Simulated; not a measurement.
Bulk modulus (GPa) of a set of cubic elemental metals (22 solids), computed with PBE (PAW) and with r²SCAN0 (plane waves, PAW). The set holds measured phases with no doubt noted on the run or the magnetic state but for the caveats below. 1 more of the class have both values but aren't in it, for one of these reasons: built or high-temperature cells, doubts on the run or the magnetic state, unlike cells, values of zero, layered or molecular crystals. Solids without a value at one level (not run, failed, or a magnetic order lost), or held back for tests, aren't counted.

All rows, in order of the shift (worked out from unrounded values):

```csv
solid,PBE,r²SCAN0,shift (%)
bcc Fe,197,157,-20
bcc Li,13.9,12.7,-8.9
bcc Rb,2.78,2.63,-5.4
bcc K,3.58,3.41,-4.9
bcc Na,7.77,7.47,-3.9
bcc Cs,1.96,1.89,-3.6
fcc Ag,91.5,90.7,-0.8
fcc Ni,197,198,+0.1
bcc Ta,194,195,+0.2
fcc Cu,141,142,+0.9
fcc Ca,17.4,18.0,+4.0
fcc Pd,168,182,+8.7
fcc Sr,11.6,12.6,+8.9
fcc Au,139,153,+9.8
fcc Pt,248,282,+13.5
bcc W,303,345,+14.0
bcc V,182,211,+15.6
bcc Mo,259,300,+15.9
fcc Pb,39.2,45.7,+16.6
fcc Ir,347,417,+20
fcc Rh,257,309,+20
fcc Al,76.9,95.0,+24
```

The shift from PBE to r²SCAN0 has a median of +6.3 %, and eight in ten lie between -5.3 % and +19.8 %; r²SCAN0 is the larger in 15 and the smaller in 7 of 22. Each level is at its own cell, so the shift holds the change of volume too.

The program's runs of these crystals have no spin polarisation, but for bcc Fe, fcc Ni. Meta-GGAs and exact exchange favour moments, which can bear on fcc Pd, bcc Fe, bcc V, fcc Pt, fcc Rh, fcc Ni.

Density-functional runs with spin start from parallel moments for bcc Fe, parallel moments for fcc Ni.

Spin–orbit coupling is left out, also for the solids with elements from indium on (bcc Ta, fcc Pt, bcc W, fcc Ir, bcc Cs, fcc Pb, fcc Au); its size isn't shown.

Exact exchange on metals is sensitive to the k mesh, and r²SCAN0 ran on coarser meshes than PBE (for bcc Ta and fcc Pd 14×14×14 against 24×24×24).

The r²SCAN0 value of bcc Ta is uncertain: its energies scatter about the fitted curve, and the pressure derivative of the bulk modulus comes out at -1.7 from energies but 3.6 from pressures. Its shift of +0.2 % shouldn't be read as a trend. For bcc Fe under r²SCAN0 this derivative is unusually large (13.7 from energies, 11.2 from pressures), so its bulk modulus depends strongly on the volumes fitted.

Each level is taken at its own relaxed cell. The program's density-functional and Hartree–Fock values are scalar-relativistic unless marked +SOC, with PAW data made under PBE.
